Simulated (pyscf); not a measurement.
`[O]=[Mo](=[O])([OH])[Cl]` + `[H][H]` → `[OH][Mo]([OH])([OH])[Cl]` [singlet], a [3+2] addition of H₂ across the O=Mo=O unit, one hydrogen to each oxo ligand (singlet surface; H–H broken, H–O, H–O formed). Single points on ωB97X-D3(BJ)/def2-SVP structures (PySCF, gas phase). Energies in eV from the separated reactants.

Small-basis levels: PySCF, no dispersion term, spherical d functions. AM1 to PM7: differences of heats of formation from MOPAC, which are fitted to 298 K values and so differ in kind from electronic energies by zero-point and thermal terms. GFN2-xTB: tblite. Cost: rough CPU time at the saddle relative to B3LYP/6-31G*+LANL2DZ, from one job on a shared machine.

| level | barrier | reaction energy | cost |
|---|---|---|---|
| MP2/6-31G*+LANL2DZ | 3.77 | +3.02 | 0.2 |
| SVWN5/6-31G*+LANL2DZ | 1.05 | +0.84 | 1 |
| PBE/6-31G*+LANL2DZ | 1.64 | +1.24 | 2 |
| B3LYP/6-31G*+LANL2DZ | 1.86 | +0.68 | 1 |
| M06-2X/6-31G*+LANL2DZ | 1.72 | -0.06 | 2 |
| PBE/def2-SVP | 1.72 | +1.34 | 2 |
| GFN2-xTB | 0.87 | +0.27 | – |
| PM6 | (withheld) | +0.16 | – |
| PM7 | (withheld) | +0.76 | – |
| ωB97M-D3(BJ)/def2-TZVP | (withheld) | +0.54 | – |

Question: Some entries are withheld; supply them.

Answer: 
- PM6, barrier: 2.93
- PM7, barrier: 3.72
- ωB97M-D3(BJ)/def2-TZVP, barrier: 2.17

Against the last row the barrier runs from -1.29 (GFN2-xTB) to +1.60 eV (MP2/6-31G*+LANL2DZ). ωB97M-D3(BJ)/def2-TZVP has limits of its own. On the product side the descent ends in a point that may be a rotor saddle (no frequency run), 0.22 eV over the lowest product structure found (itself left with a small imaginary mode of 27 cm⁻¹) and 1.35 eV under the saddle at ωB97X-D3(BJ)/def2-TZVP. The same reactants have a lower saddle, for a hydrogen exchange that only gives back O=Mo(=O)(OH)–Cl + H₂ (barrier +1.46 eV at ωB97M-D3(BJ)/def2-TZVP, against +2.17 eV here). HO–Mo(OH)(OH)–Cl holds Mo(IV) with two d electrons, so its ground state may well be a triplet, which is not in these data; the reaction energies here are for the closed-shell singlet only. This is the saddle that the search found; another between the same sides may lie lower. The product's restricted singlet is unstable towards spin polarisation, so the reaction energies are less safe; the saddle's is stable. In the def2 sets elements past Kr carry core potentials, without spin-orbit coupling.
